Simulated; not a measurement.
`O=CC#CF` + propane → `CC(C)C=O` + `C#CF` at 500 K and 1 bar (formal exchange of groups at a C–C bond).

Program: an electronic-structure code. Geometries: PBE0-D4/def2-TZVP. ΔE: electronic, gas phase. CCSD(T)/CBS adds triple-zeta CCSD(T) − MP2 to the extrapolated MP2 energy (def2 sets, frozen cores). This one scheme is used for every species. One conformer a species, not always the lowest.

```csv
species,CCSD(T)/CBS energy (Eh),H − E (kJ/mol),S (J/(mol·K))
`O=CC#CF`,-289.59131,112.4,338.5
`CCC`,-118.98051,304.1,314.1
`CC(C)C=O`,-232.19217,339.4,384.3
`C#CF`,-176.38388,76.5,257.9
```

H − E and S are ideal-gas, rigid-rotor, harmonic terms from PBE0-D4/def2-TZVP, for one conformer and one mirror image of each species. 1 Eh = 2625.50 kJ/mol, R = 8.31446 J/(mol·K).

By hand: ΔE, ΔH, ΔS and ΔG.

ΔE = (-232.19217) + (-176.38388) − (-289.59131) − (-118.98051) = -0.00423 Eh = -11.1 kJ/mol. Δ(H − E) = 339.4 + 76.5 − 112.4 − 304.1 = -0.6, so ΔH = -11.7 kJ/mol. ΔS = 384.3 + 257.9 − 338.5 − 314.1 = -10.4 J/(mol·K). ΔG = -11.7 − 500 × (-10.4)/1000 = -6.5 kJ/mol.

By hand: the equilibrium constant, and the temperature at which ΔG would vanish if ΔH and ΔS stayed fixed.

log₁₀ K = −ΔG/(RT ln 10) = 0.7. ΔG = 0 at ΔH/ΔS = 1125 K, though so small a ΔS makes that figure unsure.

TΔS isn't small against ΔH here. A doubt of 5 kJ/mol in ΔE shifts log₁₀ K by 0.5 here. Other conformers and mirror images would add mixing entropy, several J/(mol·K) or more a flexible species. These are equilibria of isolated gas molecules and say nothing of rates. Largest T1 diagnostic: 0.015 (customary marks: 0.02 for closed shells, 0.045 for open ones).

Wall times of runs on species here (4 to 13 atoms): PBE0-D4/def2-TZVP relaxation (4 runs), 7 to 29 s each; PBE0-D4/def2-TZVP vibrational analysis (4 runs), 20 s to 2.2 min each. They ran on 2 to 4 threads of various AMD EPYC and Intel Xeon processors (where recorded). Some hosts were shared, so the times are rough. The program was a development build.
